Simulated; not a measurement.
An input meant for S₄⁻ (charge -1, doublet; atoms displaced at random, 0.15 Å in each coordinate).

```yaml
crystal:
  periodic: [false, false, false]
  atoms:
    - {symbol: S, position_ang: [-0.732232, 1.711110, -0.116765]}
    - {symbol: S, position_ang: [2.199384, -0.467898, 0.113299]}
    - {symbol: S, position_ang: [-1.418695, 0.154751, 0.081545]}
    - {symbol: S, position_ang: [0.346231, -1.330135, -0.158787]}
basis:
  gaussian: {orbitals: def2-mTZVP, nuclear_model: gaussian}
total_charge: -1
magnetization: {spin_polarized: true, initial_magnetization: 1}
hamiltonian: {xc: {name: CAM-B3LYP}, dispersion: d4}
accuracy: high
scf: {omitted_lower_state_checks: [starts]}
relax: {f_tol: 0.001, max_steps: 3}
output: {forces: true}
```

```sh
$ dft run in.yaml --threads 4 --pin off --events-out ev --progress --plain --max-ram 3916MiB
```

Shortened log:

```
Functional definition: CAM-B3LYP
1726 factors; integrals over basis functions are off by at most 2.3e-9 eV
408 factors; integrals over basis functions are off by at most 8.2e-10 eV
mean field evaluation 1: about -43340.5840 eV, gradient 1.9e1 eV
mean field evaluation 2: about -43334.8088 eV, gradient 3.7e1 eV
mean field evaluation 4: about -43343.0402 eV, gradient 2.1e0 eV
mean field evaluation 8: about -43343.2728 eV, gradient 2.8e-1 eV
mean field evaluation 16: about -43343.2811 eV, gradient 6.9e-3 eV
mean field evaluation 32: about -43343.2812 eV, gradient 7.8e-6 eV
mean field -43343.28115361 eV, -1592.8362032638 hartree, gradient 8.6e-8 eV, S^2 0.756756; 0 other end points of the search recorded, 0 dependent functions left out
reference -43343.28116990 eV, -1592.8362038626 hartree; 33, 32 occupied and 55, 56 virtual orbitals, 1726 factors
relax step   1: F+E_penalty+E_count = -43343.46910882 eV  Δ(F+E_penalty+E_count) = +0.000e0 eV  max|allowed force component| = 1.082e1 eV/Å  Δτ_max = 0.0000 Å  (66 SCF iters, accepted)
1727 factors; integrals over basis functions are off by at most 3.1e-9 eV
408 factors; integrals over basis functions are off by at most 1.2e-9 eV
mean field -43344.54546075 eV, -1592.8826656943 hartree, gradient 2.1e-8 eV, S^2 0.754422; 0 other end points of the search recorded, 0 dependent functions left out
reference -43344.54547723 eV, -1592.8826663001 hartree; 33, 32 occupied and 55, 56 virtual orbitals, 1727 factors
relax step   2: F+E_penalty+E_count = -43344.73223557 eV  Δ(F+E_penalty+E_count) = -1.263e0 eV  max|allowed force component| = 2.138e0 eV/Å  Δτ_max = 0.1943 Å  (99 SCF iters, accepted)
1732 factors; integrals over basis functions are off by at most 3.3e-9 eV
408 factors; integrals over basis functions are off by at most 1.5e-9 eV
mean field evaluation 64: about -43344.6103 eV, gradient 4.1e-1 eV
mean field -43344.61192356 eV, -1592.8851081575 hartree, gradient 2.9e-8 eV, S^2 0.753752; 0 other end points of the search recorded, 0 dependent functions left out
reference -43344.61193979 eV, -1592.8851087543 hartree; 33, 32 occupied and 55, 56 virtual orbitals, 1732 factors
relax step   3: F+E_penalty+E_count = -43344.80528625 eV  Δ(F+E_penalty+E_count) = -7.305e-2 eV  max|allowed force component| = 1.526e0 eV/Å  Δτ_max = 0.1999 Å  (70 SCF iters, accepted)
Error: geometry relaxation did not converge after 3 steps: max|allowed force component| = 1.53e0 eV/Å (threshold 1.0e-3). Raise `relax.max_steps` over both its present limit and 3, loosen `relax.f_tol`, or start from a geometry closer to equilibrium. Where this run's directory can be resumed (`checkpoint.write`), a resume goes on for up to `relax.max_steps` more
```

Task: Something in this input is off. What?

Result: The relaxation is allowed too few steps for its threshold. The SCF steps converged, but the relaxation ran out of steps.

Cost: the run behind this (4 atoms in its input) lasted 18 s of wall time on 4 threads of Arm Neoverse V2. The host was shared, so the time is rough. The program was a development build.
